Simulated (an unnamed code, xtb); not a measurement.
System: CH3 (charge 0, doublet). SMILES: [CH3]

Atoms: C1, H2, H3, H4. Bonds: C1-H2, C1-H3, C1-H4.

Optimised bond lengths (Å) and angles (degrees) at several levels: GFN-FF with xtb; GFN1-xTB with xtb; HF/def2-TZVP with the unnamed code; r2SCAN/def2-TZVP with the unnamed code; B3LYP-D3(BJ)/def2-TZVP with the unnamed code; wB97X-V/def2-TZVP with the unnamed code; MP2/def2-TZVP with the unnamed code.

```tsv
coordinate	GFN-FF	GFN1-xTB	HF/def2-TZVP	r2SCAN/def2-TZVP	B3LYP-D3(BJ)/def2-TZVP	wB97X-V/def2-TZVP	MP2/def2-TZVP
C1-H2	1.066	1.073	1.072	1.080	1.079	1.081	1.076
H2-C1-H3	120.0	120.0	120.0	120.0	120.0	120.0	120.0
```
